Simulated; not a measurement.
# 1T (CdI2-type) HfSe2: smallest direct gap on the k points sampled by level of theory

No measured value is used here.

```csv
level (code),value (eV)
LDA+SOC,1.06
BLYP,1.41
PBEsol+SOC,1.13
r²SCAN+SOC,1.52
B3LYP (VWN-RPA form),2.57
HSE06+SOC,1.97
r²SCAN0,3.13
r²SCANh,2.28
Hartree–Fock,8.16
```

Computed values are for a static lattice. Spin–orbit coupling is included only where a level's name says +SOC; with heavier elements it mostly lowers gaps and can invert bands.  All levels share one fixed published cell (a = 3.748 Å, c = 6.159 Å) and the same atomic positions, not relaxed level by level. Cutoffs and k meshes differ between the levels. The program's density-functional and Hartree–Fock values are scalar-relativistic unless marked +SOC, with PAW data made under PBE.

The program is an electronic-structure code.
